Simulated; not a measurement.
`FCC1CC1` + NH₃ → `NC1CC1` + `CF` at 400 K and 1 bar (substitution at a C–C bond).

Program: an electronic-structure code. Geometries: PBE0-D4/def2-TZVP. ΔE: electronic, gas phase. CCSD(T)/CBS adds triple-zeta CCSD(T) − MP2 to the extrapolated MP2 energy (def2 sets, frozen cores). This one scheme is used for every species. One conformer a species, not always the lowest.

```json
{"species": "`FCC1CC1`", "CCSD(T)/CBS energy (Eh)": "-256.17913", "H − E (kJ/mol)": "296.5", "S (J/(mol·K))": "331.7"}
{"species": "NH₃", "CCSD(T)/CBS energy (Eh)": "-56.50880", "H − E (kJ/mol)": "104.2", "S (J/(mol·K))": "203.1"}
{"species": "`NC1CC1`", "CCSD(T)/CBS energy (Eh)": "-173.03488", "H − E (kJ/mol)": "283.3", "S (J/(mol·K))": "304.2"}
{"species": "`CF`", "CCSD(T)/CBS energy (Eh)": "-139.63461", "H − E (kJ/mol)": "117.5", "S (J/(mol·K))": "234.3"}
```

H − E and S are ideal-gas, rigid-rotor, harmonic terms from PBE0-D4/def2-TZVP, for one conformer and one mirror image of each species. 1 Eh = 2625.50 kJ/mol, R = 8.31446 J/(mol·K).

**Question.** By hand: ΔE, ΔH, ΔS and ΔG.

**Answer.** ΔE = (-173.03488) + (-139.63461) − (-256.17913) − (-56.50880) = 0.01844 Eh = 48.4 kJ/mol. Δ(H − E) = 283.3 + 117.5 − 296.5 − 104.2 = 0.1, so ΔH = 48.5 kJ/mol. ΔS = 304.2 + 234.3 − 331.7 − 203.1 = 3.7 J/(mol·K). ΔG = 48.5 − 400 × (3.7)/1000 = 47.0 kJ/mol.

**Question.** By hand: the equilibrium constant, and the temperature at which ΔG would vanish if ΔH and ΔS stayed fixed.

**Answer.** log₁₀ K = −ΔG/(RT ln 10) = -6.1. ΔG = 0 at ΔH/ΔS = 13108 K, far beyond where these terms or the molecules hold.

The number of gas molecules stays the same, so ΔS is small and ΔH decides. A doubt of 5 kJ/mol in ΔE shifts log₁₀ K by 0.7 here. Other conformers and mirror images would add mixing entropy, several J/(mol·K) or more a flexible species. These are equilibria of isolated gas molecules and say nothing of rates. Largest T1 diagnostic: 0.009 (customary marks: 0.02 for closed shells, 0.045 for open ones).

Wall times of runs on species here (4 to 12 atoms): PBE0-D4/def2-TZVP relaxation (4 runs), 2.4 to 20 s each; PBE0-D4/def2-TZVP vibrational analysis (4 runs), 7.5 s to 2.2 min each. They ran on 2 to 4 threads of various AMD EPYC and Arm Neoverse processors (where recorded). Some hosts were shared, and the program was a development build.
